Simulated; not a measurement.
# C5H9+: energies up the ladder

Aim: energies up the ladder, for C5H9+, with the cost of each level. Charge +1.

Program: an electronic-structure code. Level of theory: the levels named in each step. These are calculated values, not measurements.

## (1) Starting point

Bond lengths: C1–C2 1.349 Å, C2–C3 1.423 Å, C3–C4 1.460 Å, C3–C5 1.451 Å, C1–H6 1.079 Å, C1–H7 1.079 Å, C2–H8 1.083 Å, C4–H9 1.095 Å, C4–H10 1.092 Å, C4–H11 1.087 Å, C5–H12 1.083 Å, C5–H13 1.109 Å, C5–H14 1.087 Å. Angles (14 of 21 angles, heavy atoms first): C1–C2–C3 125.0°, C2–C3–C4 122.3°, C2–C3–C5 119.0°, C4–C3–C5 118.6°, C1–C2–H8 118.7°, C3–C2–H8 116.3°, C2–C1–H6 120.7°, C2–C1–H7 123.1°, C3–C4–H9 110.7°, C3–C4–H10 110.6°, C3–C4–H11 112.4°, C3–C5–H12 110.5°, C3–C5–H13 109.2°, C3–C5–H14 114.1°.

Coordinates:

```xyz
14

C     1.6919   -0.9676    0.5083
C     1.0465    0.0215   -0.1433
C    -0.3613    0.2289   -0.1246
C    -1.2682   -0.6350    0.6252
C    -0.9197    1.3369   -0.8768
H     2.7646   -1.0602    0.4452
H     1.1851   -1.7034    1.1135
H     1.6267    0.7215   -0.7315
H    -0.9951   -0.6567    1.6849
H    -1.1750   -1.6715    0.2931
H    -2.3059   -0.3253    0.5320
H    -1.6743    0.9841   -1.5689
H    -1.4961    1.9897   -0.1897
H    -0.1797    1.9313   -1.4057
```

## (2) A rough first relaxation, PBE-D4/def2-SVP

File input.yaml:

```yaml
crystal:
  periodic: [false, false, false]
  atoms:
    - { symbol: C, position_ang: [1.69192, -0.96761, 0.50828] }
    - { symbol: C, position_ang: [1.0465, 0.02154, -0.1433] }
    - { symbol: C, position_ang: [-0.36132, 0.22894, -0.12456] }
    - { symbol: C, position_ang: [-1.26816, -0.63495, 0.62521] }
    - { symbol: C, position_ang: [-0.91975, 1.3369, -0.87684] }
    - { symbol: H, position_ang: [2.76463, -1.0602, 0.44516] }
    - { symbol: H, position_ang: [1.18514, -1.70341, 1.11346] }
    - { symbol: H, position_ang: [1.62672, 0.72148, -0.7315] }
    - { symbol: H, position_ang: [-0.99511, -0.65674, 1.6849] }
    - { symbol: H, position_ang: [-1.17498, -1.6715, 0.29314] }
    - { symbol: H, position_ang: [-2.30586, -0.32532, 0.53204] }
    - { symbol: H, position_ang: [-1.67431, 0.98411, -1.5689] }
    - { symbol: H, position_ang: [-1.49605, 1.98974, -0.18965] }
    - { symbol: H, position_ang: [-0.17967, 1.93127, -1.40572] }
total_charge: 1
basis:
  gaussian: { orbitals: def2-SVP }
hamiltonian:
  xc: pbe
  dispersion: d4
relax:
  f_tol: 0.03
  max_steps: 200
```

Started as:

```bash
dft run input.yaml --threads 4 --pin off --max-ram 10240MiB --backend cpu --events-out ev --progress --plain --runs-dir out
```

The log of the run (excerpt; [...] marks lines left out):

```text
Warning: RAYON_NUM_THREADS=4 ignored (pool sized by the plan → 4); use --threads N
[...]
Functional definition: PBE
[...]
1312 factors; their error is unknown
[...]
mean field -5312.09496623 eV, -195.2158893416 hartree, gradient 7.2e-5 eV, S^2 0.000000; 0 other end points of the search recorded, 0 dependent functions left out
[...]
reference -5312.09500341 eV, -195.2158907080 hartree; 19, 19 occupied and 96, 96 virtual orbitals, 1312 factors
relax step   1: F+E_penalty+E_count = -5312.32249406 eV  Δ(F+E_penalty+E_count) = +0.000e0 eV  max|allowed force component| = 8.678e-1 eV/Å  Δτ_max = 0.0000 Å  (29 SCF iters, accepted)
[...]
relax step   5: F+E_penalty+E_count = -5312.42519184 eV  Δ(F+E_penalty+E_count) = -5.992e-5 eV  max|allowed force component| = 4.695e-2 eV/Å  Δτ_max = 0.0077 Å  (32 SCF iters, accepted)
[...]
relax step   6: F+E_penalty+E_count = -5312.42541019 eV  Δ(F+E_penalty+E_count) = -2.184e-4 eV  max|allowed force component| = 8.515e-3 eV/Å  Δτ_max = 0.0048 Å  (32 SCF iters, accepted)
1312 factors; their error is unknown
[...]
mean field -5312.19993268 eV, -195.2197467875 hartree, gradient 2.1e-5 eV, S^2 0.000000; 1 other end points of the search recorded, 0 dependent functions left out
[...]
reference -5312.19997040 eV, -195.2197481736 hartree; 19, 19 occupied and 96, 96 virtual orbitals, 1312 factors
Total energy: -5312.42544791 eV, -195.2280343192 hartree
Atom 0 at     1.709345    -0.976220     0.517881 Å, force     0.001595    -0.003611     0.001921 eV/Å
Atom 1 at     1.066939     0.032026    -0.149912 Å, force    -0.002571     0.004820    -0.001489 eV/Å
Atom 2 at    -0.354226     0.232834    -0.127424 Å, force     0.008515     0.006112     0.005073 eV/Å
Atom 3 at    -1.279028    -0.643440     0.629417 Å, force     0.000110    -0.005482     0.007471 eV/Å
Atom 4 at    -0.919399     1.356004    -0.884474 Å, force    -0.000228     0.000257    -0.003221 eV/Å
Atom 5 at     2.805928    -1.077983     0.460588 Å, force    -0.002704    -0.000196     0.000145 eV/Å
Atom 6 at     1.175563    -1.720664     1.132206 Å, force    -0.000330     0.003392    -0.001990 eV/Å
Atom 7 at     1.662043     0.742285    -0.746852 Å, force    -0.000521    -0.001175     0.000558 eV/Å
Atom 8 at    -1.003421    -0.671196     1.707027 Å, force     0.000713     0.000034    -0.002677 eV/Å
Atom 9 at    -1.191047    -1.696053     0.278273 Å, force    -0.004428     0.000189    -0.002968 eV/Å
Atom 10 at    -2.333327    -0.327488     0.538811 Å, force     0.001401     0.000948    -0.000582 eV/Å
Atom 11 at    -1.719727     0.977136    -1.565596 Å, force     0.000205     0.002241    -0.003089 eV/Å
Atom 12 at    -1.496236     2.008773    -0.183007 Å, force    -0.000289    -0.004767     0.002496 eV/Å
Atom 13 at    -0.183706     1.958235    -1.445217 Å, force    -0.001467    -0.002761    -0.001650 eV/Å
Dipole moment:     0.036402    -0.086169     0.062918 e Å
```

It took 19 s on 4 threads of Intel Xeon at 2.50GHz (Skylake/Cascade Lake), shared host; peak memory 0.16 GiB.

Relaxation path:

```csv
step,energy from step 1 (eV),largest force component (eV/Å)
1,0.0000,0.8678
2,-0.0943,0.2411
3,-0.1026,0.0511
4,-0.1022,0.0581
5,-0.1027,0.0469
6,-0.1029,0.0085
```

Step 1 is the start. Step 4 was tried and not accepted.

Before: Bond lengths: C1–C2 1.349 Å, C2–C3 1.423 Å, C3–C4 1.460 Å, C3–C5 1.451 Å, C1–H6 1.079 Å, C1–H7 1.079 Å, C2–H8 1.083 Å, C4–H9 1.095 Å, C4–H10 1.092 Å, C4–H11 1.087 Å, C5–H12 1.083 Å, C5–H13 1.109 Å, C5–H14 1.087 Å. Angles (14 of 21 angles, heavy atoms first): C1–C2–C3 125.0°, C2–C3–C4 122.3°, C2–C3–C5 119.0°, C4–C3–C5 118.6°, C1–C2–H8 118.7°, C3–C2–H8 116.3°, C2–C1–H6 120.7°, C2–C1–H7 123.1°, C3–C4–H9 110.7°, C3–C4–H10 110.6°, C3–C4–H11 112.4°, C3–C5–H12 110.5°, C3–C5–H13 109.2°, C3–C5–H14 114.1°.

After: Bond lengths: C1–C2 1.369 Å, C2–C3 1.435 Å, C3–C4 1.482 Å, C3–C5 1.468 Å, C1–H6 1.103 Å, C1–H7 1.103 Å, C2–H8 1.102 Å, C4–H9 1.113 Å, C4–H10 1.113 Å, C4–H11 1.104 Å, C5–H12 1.117 Å, C5–H13 1.118 Å, C5–H14 1.104 Å. Angles (14 of 21 angles, heavy atoms first): C1–C2–C3 124.0°, C2–C3–C4 122.9°, C2–C3–C5 118.7°, C4–C3–C5 118.4°, C1–C2–H8 119.0°, C3–C2–H8 116.9°, C2–C1–H6 120.6°, C2–C1–H7 122.8°, C3–C4–H9 110.8°, C3–C4–H10 110.4°, C3–C4–H11 112.6°, C3–C5–H12 109.3°, C3–C5–H13 108.8°, C3–C5–H14 115.0°.

## (3) Relaxation, PBE0-D4/def2-TZVPP

File input.yaml:

```yaml
crystal:
  periodic: [false, false, false]
  atoms:
    - { symbol: C, position_ang: [1.70934528, -0.97622008, 0.51788132] }
    - { symbol: C, position_ang: [1.06693851, 0.03202639, -0.14991184] }
    - { symbol: C, position_ang: [-0.35422636, 0.23283408, -0.12742402] }
    - { symbol: C, position_ang: [-1.27902818, -0.64344004, 0.62941687] }
    - { symbol: C, position_ang: [-0.91939916, 1.35600404, -0.88447368] }
    - { symbol: H, position_ang: [2.80592837, -1.07798278, 0.46058789] }
    - { symbol: H, position_ang: [1.17556257, -1.72066369, 1.13220608] }
    - { symbol: H, position_ang: [1.66204311, 0.74228462, -0.74685237] }
    - { symbol: H, position_ang: [-1.0034215, -0.67119561, 1.7070265] }
    - { symbol: H, position_ang: [-1.19104666, -1.69605284, 0.2782726] }
    - { symbol: H, position_ang: [-2.33332685, -0.32748776, 0.53881066] }
    - { symbol: H, position_ang: [-1.7197274, 0.97713634, -1.56559636] }
    - { symbol: H, position_ang: [-1.49623592, 2.00877267, -0.18300668] }
    - { symbol: H, position_ang: [-0.18370581, 1.95823466, -1.44521698] }
total_charge: 1
basis:
  gaussian: { orbitals: def2-TZVPP }
hamiltonian:
  xc: pbe0
  dispersion: d4
relax:
  f_tol: 0.004
  max_steps: 150
```

Started as:

```bash
dft run input.yaml --threads 4 --pin off --max-ram 10240MiB --backend cpu --events-out ev --progress --plain --runs-dir out
```

The log of the run:

```text
Warning: RAYON_NUM_THREADS=4 ignored (pool sized by the plan → 4); use --threads N
The last accepted step is kept in <dir> (removed where the run ends without a failure and the disk answers)
Engine: dft, x86_64-unknown-linux-gnu
Functional definition: PBE0
  parameter a = 0.25
  parameter kappa = 0.804
  parameter beta = 0.06672455060314922
  exchange = (1 - a)*pbe_x(kappa = kappa, mu = beta*pi^2/3) + a*exact_x
  correlation = pbe_c(beta = beta)
1431 factors; their error is unknown
mean field evaluation 1: about -5305.0331 eV, gradient 7.6e1 eV
mean field evaluation 2: about -5302.6321 eV, gradient 7.8e1 eV
mean field evaluation 4: about -5318.6603 eV, gradient 6.2e0 eV
mean field evaluation 8: about -5318.7552 eV, gradient 3.8e-2 eV
mean field evaluation 16: about -5318.7392 eV, gradient 1.5e-4 eV
mean field -5318.73920710 eV, -195.4600606900 hartree, gradient 1.7e-5 eV, S^2 0.000000; 0 other end points of the search recorded, 0 dependent functions left out
the calculation of the forces begins
reference -5318.73923812 eV, -195.4600618298 hartree; 19, 19 occupied and 262, 262 virtual orbitals, 1431 factors
relax step   1: F+E_penalty+E_count = -5318.92814779 eV  Δ(F+E_penalty+E_count) = +0.000e0 eV  max|allowed force component| = 6.312e-1 eV/Å  Δτ_max = 0.0000 Å  (30 SCF iters, accepted)
these checks for a lower state are left out or cut short: starts, cluster_reference, orbital_swaps, neighbouring_geometries, increment
1431 factors; their error is unknown
mean field -5318.80671937 eV, -195.4625417203 hartree, gradient 1.7e-5 eV, S^2 0.000000; 0 other end points of the search recorded, 0 dependent functions left out
the calculation of the forces begins
reference -5318.80675022 eV, -195.4625428538 hartree; 19, 19 occupied and 262, 262 virtual orbitals, 1431 factors
relax step   2: F+E_penalty+E_count = -5318.99709094 eV  Δ(F+E_penalty+E_count) = -6.894e-2 eV  max|allowed force component| = 1.694e-1 eV/Å  Δτ_max = 0.0417 Å  (32 SCF iters, accepted)
these checks for a lower state are left out or cut short: starts, cluster_reference, orbital_swaps, neighbouring_geometries, increment
1431 factors; their error is unknown
mean field evaluation 32: about -5318.8117 eV, gradient 1.7e-5 eV
mean field -5318.81167941 eV, -195.4627239984 hartree, gradient 1.7e-5 eV, S^2 0.000000; 0 other end points of the search recorded, 0 dependent functions left out
the calculation of the forces begins
reference -5318.81171021 eV, -195.4627251300 hartree; 19, 19 occupied and 262, 262 virtual orbitals, 1431 factors
relax step   3: F+E_penalty+E_count = -5319.00249311 eV  Δ(F+E_penalty+E_count) = -5.402e-3 eV  max|allowed force component| = 1.571e-2 eV/Å  Δτ_max = 0.0141 Å  (33 SCF iters, accepted)
[... from here on, the SCF cycles and remarks between the steps are left out ...]
relax step   4: F+E_penalty+E_count = -5319.00246961 eV  Δ(F+E_penalty+E_count) = +2.350e-5 eV  max|allowed force component| = 4.116e-2 eV/Å  Δτ_max = 0.0137 Å  (33 SCF iters, rejected (line search))
relax step   5: F+E_penalty+E_count = -5319.00260668 eV  Δ(F+E_penalty+E_count) = -1.136e-4 eV  max|allowed force component| = 1.269e-2 eV/Å  Δτ_max = 0.0068 Å  (33 SCF iters, accepted)
relax step   6: F+E_penalty+E_count = -5319.00272070 eV  Δ(F+E_penalty+E_count) = -1.140e-4 eV  max|allowed force component| = 3.286e-2 eV/Å  Δτ_max = 0.0217 Å  (32 SCF iters, accepted)
relax step   7: F+E_penalty+E_count = -5319.00289116 eV  Δ(F+E_penalty+E_count) = -1.705e-4 eV  max|allowed force component| = 5.333e-2 eV/Å  Δτ_max = 0.0293 Å  (32 SCF iters, accepted)
relax step   8: F+E_penalty+E_count = -5319.00328883 eV  Δ(F+E_penalty+E_count) = -3.977e-4 eV  max|allowed force component| = 1.189e-1 eV/Å  Δτ_max = 0.0592 Å  (31 SCF iters, accepted)
relax step   9: F+E_penalty+E_count = -5319.00412819 eV  Δ(F+E_penalty+E_count) = -8.394e-4 eV  max|allowed force component| = 1.152e-1 eV/Å  Δτ_max = 0.0122 Å  (33 SCF iters, accepted)
relax step  10: F+E_penalty+E_count = -5319.00689713 eV  Δ(F+E_penalty+E_count) = -2.769e-3 eV  max|allowed force component| = 3.131e-1 eV/Å  Δτ_max = 0.1271 Å  (31 SCF iters, accepted)
relax step  11: F+E_penalty+E_count = -5319.01007972 eV  Δ(F+E_penalty+E_count) = -3.183e-3 eV  max|allowed force component| = 2.469e-1 eV/Å  Δτ_max = 0.0336 Å  (32 SCF iters, accepted)
relax step  12: F+E_penalty+E_count = -5319.02578161 eV  Δ(F+E_penalty+E_count) = -1.570e-2 eV  max|allowed force component| = 1.040e-1 eV/Å  Δτ_max = 0.2000 Å  (31 SCF iters, accepted)
relax step  13: F+E_penalty+E_count = -5319.03434831 eV  Δ(F+E_penalty+E_count) = -8.567e-3 eV  max|allowed force component| = 2.551e-1 eV/Å  Δτ_max = 0.2000 Å  (30 SCF iters, accepted)
relax step  14: F+E_penalty+E_count = -5319.03929050 eV  Δ(F+E_penalty+E_count) = -4.942e-3 eV  max|allowed force component| = 7.531e-2 eV/Å  Δτ_max = 0.0881 Å  (31 SCF iters, accepted)
relax step  15: F+E_penalty+E_count = -5319.03495098 eV  Δ(F+E_penalty+E_count) = +4.340e-3 eV  max|allowed force component| = 2.726e-1 eV/Å  Δτ_max = 0.1145 Å  (31 SCF iters, rejected (line search))
relax step  16: F+E_penalty+E_count = -5319.03911967 eV  Δ(F+E_penalty+E_count) = +1.708e-4 eV  max|allowed force component| = 2.600e-1 eV/Å  Δτ_max = 0.0572 Å  (31 SCF iters, rejected (line search))
relax step  17: F+E_penalty+E_count = -5319.04053784 eV  Δ(F+E_penalty+E_count) = -1.247e-3 eV  max|allowed force component| = 5.259e-2 eV/Å  Δτ_max = 0.0280 Å  (32 SCF iters, accepted)
relax step  18: F+E_penalty+E_count = -5319.03962378 eV  Δ(F+E_penalty+E_count) = +9.141e-4 eV  max|allowed force component| = 1.663e-1 eV/Å  Δτ_max = 0.0647 Å  (31 SCF iters, rejected (line search))
relax step  19: F+E_penalty+E_count = -5319.04124029 eV  Δ(F+E_penalty+E_count) = -7.024e-4 eV  max|allowed force component| = 5.769e-2 eV/Å  Δτ_max = 0.0315 Å  (32 SCF iters, accepted)
relax step  20: F+E_penalty+E_count = -5319.04147172 eV  Δ(F+E_penalty+E_count) = -2.314e-4 eV  max|allowed force component| = 8.953e-2 eV/Å  Δτ_max = 0.0490 Å  (31 SCF iters, accepted)
relax step  21: F+E_penalty+E_count = -5319.04201864 eV  Δ(F+E_penalty+E_count) = -5.469e-4 eV  max|allowed force component| = 4.960e-2 eV/Å  Δτ_max = 0.0085 Å  (33 SCF iters, accepted)
relax step  22: F+E_penalty+E_count = -5319.04249236 eV  Δ(F+E_penalty+E_count) = -4.737e-4 eV  max|allowed force component| = 7.420e-3 eV/Å  Δτ_max = 0.0263 Å  (32 SCF iters, accepted)
relax step  23: F+E_penalty+E_count = -5319.04265694 eV  Δ(F+E_penalty+E_count) = -1.646e-4 eV  max|allowed force component| = 1.552e-2 eV/Å  Δτ_max = 0.0242 Å  (32 SCF iters, accepted)
relax step  24: F+E_penalty+E_count = -5319.04273749 eV  Δ(F+E_penalty+E_count) = -8.056e-5 eV  max|allowed force component| = 2.316e-2 eV/Å  Δτ_max = 0.0255 Å  (31 SCF iters, accepted)
relax step  25: F+E_penalty+E_count = -5319.04275337 eV  Δ(F+E_penalty+E_count) = -1.588e-5 eV  max|allowed force component| = 1.582e-2 eV/Å  Δτ_max = 0.0073 Å  (33 SCF iters, accepted)
relax step  26: F+E_penalty+E_count = -5319.04278106 eV  Δ(F+E_penalty+E_count) = -2.769e-5 eV  max|allowed force component| = 6.722e-3 eV/Å  Δτ_max = 0.0031 Å  (33 SCF iters, accepted)
these checks for a lower state are left out or cut short: starts, cluster_reference, orbital_swaps, neighbouring_geometries, increment
1431 factors; their error is unknown
mean field -5318.85238003 eV, -195.4642197186 hartree, gradient 1.7e-5 eV, S^2 0.000000; 0 other end points of the search recorded, 0 dependent functions left out
the calculation of the forces begins
reference -5318.85241056 eV, -195.4642208405 hartree; 19, 19 occupied and 262, 262 virtual orbitals, 1431 factors
relax step  27: F+E_penalty+E_count = -5319.04278447 eV  Δ(F+E_penalty+E_count) = -3.413e-6 eV  max|allowed force component| = 3.857e-3 eV/Å  Δτ_max = 0.0016 Å  (33 SCF iters, accepted)
1431 factors; their error is unknown
mean field evaluation 224: about -5318.8524 eV, gradient 1.5e-4 eV
mean field -5318.85238003 eV, -195.4642197186 hartree, gradient 1.7e-5 eV, S^2 0.000000; 1 other end points of the search recorded, 0 dependent functions left out
the calculation of the forces begins
reference -5318.85241056 eV, -195.4642208405 hartree; 19, 19 occupied and 262, 262 virtual orbitals, 1431 factors
Total energy: -5319.04281500 eV, -195.4712180746 hartree
Atom 0 at     1.717020    -0.815653     0.676257 Å, force     0.000117     0.002999     0.003857 eV/Å
Atom 1 at     1.058766     0.103779    -0.061456 Å, force    -0.001404    -0.000032    -0.000152 eV/Å
Atom 2 at    -0.354646     0.178289    -0.134808 Å, force     0.001191    -0.001082    -0.001875 eV/Å
Atom 3 at    -1.263669    -0.732482     0.558286 Å, force    -0.000426    -0.000220     0.000415 eV/Å
Atom 4 at    -0.944888     1.242222    -0.947270 Å, force    -0.001151     0.000153     0.000617 eV/Å
Atom 5 at     2.800901    -0.837302     0.691757 Å, force    -0.000057    -0.001061    -0.001151 eV/Å
Atom 6 at     1.208795    -1.563012     1.273191 Å, force     0.000203    -0.001273    -0.000933 eV/Å
Atom 7 at     1.624523     0.825118    -0.640745 Å, force     0.000303    -0.000180    -0.000953 eV/Å
Atom 8 at    -0.809448    -1.390447     1.291486 Å, force     0.000107    -0.000021     0.000115 eV/Å
Atom 9 at    -1.753093    -1.343229    -0.215369 Å, force     0.000050     0.000093    -0.000665 eV/Å
Atom 10 at    -2.081981    -0.163015     1.010905 Å, force    -0.000099     0.000023     0.000597 eV/Å
Atom 11 at    -1.975807     1.043661    -1.235145 Å, force     0.000365    -0.000103     0.000426 eV/Å
Atom 12 at    -0.960550     2.137453    -0.300342 Å, force     0.000125     0.000486     0.000003 eV/Å
Atom 13 at    -0.326223     1.508867    -1.805028 Å, force     0.000676     0.000218    -0.000303 eV/Å
Dipole moment:     0.064089    -0.049569     0.061347 e Å
```

It took 4.7 min on 4 threads of Intel Xeon at 2.50GHz (Skylake/Cascade Lake), shared host; peak memory 0.86 GiB.

Step by step:

```
step  E - E(step 1) (eV)  largest force component (eV/Å)
   1              0.0000                          0.6312
   2             -0.0689                          0.1694
   3             -0.0743                          0.0157
   4             -0.0743                          0.0412
   5             -0.0745                          0.0127
   6             -0.0746                          0.0329
   7             -0.0747                          0.0533
   8             -0.0751                          0.1189
   9             -0.0760                          0.1152
  10             -0.0787                          0.3131
  11             -0.0819                          0.2469
  12             -0.0976                          0.1040
  13             -0.1062                          0.2551
  14             -0.1111                          0.0753
  15             -0.1068                          0.2726
  16             -0.1110                          0.2600
  17             -0.1124                          0.0526
  18             -0.1115                          0.1663
  19             -0.1131                          0.0577
  20             -0.1133                          0.0895
  21             -0.1139                          0.0496
  22             -0.1143                          0.0074
  23             -0.1145                          0.0155
  24             -0.1146                          0.0232
  25             -0.1146                          0.0158
  26             -0.1146                          0.0067
  27             -0.1146                          0.0039
```

Step 1 is the start. Steps 4, 15, 16, 18 were tried and not accepted.

Before: Bond lengths: C1–C2 1.369 Å, C2–C3 1.435 Å, C3–C4 1.482 Å, C3–C5 1.468 Å, C1–H6 1.103 Å, C1–H7 1.103 Å, C2–H8 1.102 Å, C4–H9 1.113 Å, C4–H10 1.113 Å, C4–H11 1.104 Å, C5–H12 1.117 Å, C5–H13 1.118 Å, C5–H14 1.104 Å. Angles (14 of 21 angles, heavy atoms first): C1–C2–C3 124.0°, C2–C3–C4 122.9°, C2–C3–C5 118.7°, C4–C3–C5 118.4°, C1–C2–H8 119.0°, C3–C2–H8 116.9°, C2–C1–H6 120.6°, C2–C1–H7 122.8°, C3–C4–H9 110.8°, C3–C4–H10 110.4°, C3–C4–H11 112.6°, C3–C5–H12 109.3°, C3–C5–H13 108.8°, C3–C5–H14 115.0°.

After: Bond lengths: C1–C2 1.350 Å, C2–C3 1.417 Å, C3–C4 1.462 Å, C3–C5 1.463 Å, C1–H6 1.084 Å, C1–H7 1.083 Å, C2–H8 1.084 Å, C4–H9 1.085 Å, C4–H10 1.100 Å, C4–H11 1.095 Å, C5–H12 1.089 Å, C5–H13 1.105 Å, C5–H14 1.091 Å. Angles (14 of 21 angles, heavy atoms first): C1–C2–C3 123.4°, C2–C3–C4 124.3°, C2–C3–C5 118.0°, C4–C3–C5 117.7°, C1–C2–H8 119.4°, C3–C2–H8 117.2°, C2–C1–H6 120.6°, C2–C1–H7 122.8°, C3–C4–H9 116.0°, C3–C4–H10 106.8°, C3–C4–H11 109.7°, C3–C5–H12 113.3°, C3–C5–H13 105.7°, C3–C5–H14 112.7°.

(Part 1 of 2 ends here.)
